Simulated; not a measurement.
`C=C(C)C(=O)O` + `C=N` → `C=NC(=C)C` + `O=CO`  (substitution at a C–C bond)

Program: an electronic-structure code. Geometries: PBE0-D4/def2-TZVP. ΔE: electronic, gas phase. CBS: MP2 limit from def2 TZ/QZ plus the TZ coupled-cluster correction, frozen cores. This one scheme is used for every species. DFT in def2-TZVPP. One conformer a species, not always the lowest.

```tsv
level	ΔE (kcal/mol)
B2PLYP	4.8
SCS-MP2/def2-QZVPP	5.3
```

Q: What does CCSD(T)/CBS give? (An estimate is asked.)

A: Computed: +6.1 kcal/mol. The listed levels differ from it by -1.3, -0.8 kcal/mol.

Largest T1 diagnostic among the species: 0.016.

From PBE to PBE0 (25 % exact exchange), in def2-TZVPP and without D4, ΔE moves by +1.0 kcal/mol.

CCSD(T)/CBS has its own doubt, a few kJ/mol and more with outer-core shells, so smaller differences from it don't rank the levels.

Wall-clock times of runs on species here: CCSD(T)/def2-QZVPP single point (2 runs), 21 s to 8 min each. They ran on 2 threads of AMD EPYC (where recorded). Some shared hosts; development build.
